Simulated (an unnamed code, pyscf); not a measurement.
H₃C–CH₂–SH → H₂S + H₂C=CH₂, an elimination on the singlet surface: C–S, C–H broken, H–S formed. Single points on ωB97X-D3(BJ)/def2-SVP structures (PySCF, gas phase). Wave-function energies: unnamed code, frozen core, RHF or UHF references. In kJ/mol, from the reactant's lowest minimum found.

```json
[
 {"level": "PBE0-D3(BJ)/def2-TZVP", "barrier": "298.10", "reaction energy": "+117.73"},
 {"level": "PBE/def2-TZVP", "barrier": "261.97", "reaction energy": "+102.21"},
 {"level": "CCSD(T)/cc-pV(D+d)Z", "barrier": "309.83", "reaction energy": "+91.86"},
 {"level": "CCSDT(Q)/cc-pV(D+d)Z", "barrier": "?", "reaction energy": "?"},
 {"level": "CCSD(T)/cc-pV(T+d)Z", "barrier": "303.43", "reaction energy": "+94.70"},
 {"level": "CCSD(T)/cc-pV(Q+d)Z", "barrier": "?", "reaction energy": "+96.23"}
]
```

### Question
Fill in the missing entries.

### Answer

- CCSDT(Q)/cc-pV(D+d)Z, barrier: 306.60
- CCSDT(Q)/cc-pV(D+d)Z, reaction energy: +91.27
- CCSD(T)/cc-pV(Q+d)Z, barrier: 302.21

In cc-pV(D+d)Z, going from CCSD(T) to CCSDT(Q) shifts the barrier by -3.24 and the reaction energy by -0.59 kJ/mol. With HF in the quadruple-zeta basis and the correlation energy extrapolated as X⁻³ from X = 3, 4, CCSD(T) gives 301.86 and +98.23; adding the double-zeta shift gives ΔE‡ = 298.62 and ΔE = +97.64 kJ/mol, without core correlation, relativity or geometry relaxation at these levels. On the reactant side the descent stops at a structure eclipsed about the C–C bond, which is no true conformer but near the top of the methyl rotation, 14.88 kJ/mol over the lowest minimum found and 312.33 kJ/mol under the saddle at ωB97X-D3(BJ)/def2-TZVP. At ωB97X-D3(BJ)/def2-TZVP the barrier from the zero used here is 327.21 kJ/mol. One saddle was located; it need not be the lowest between these sides.
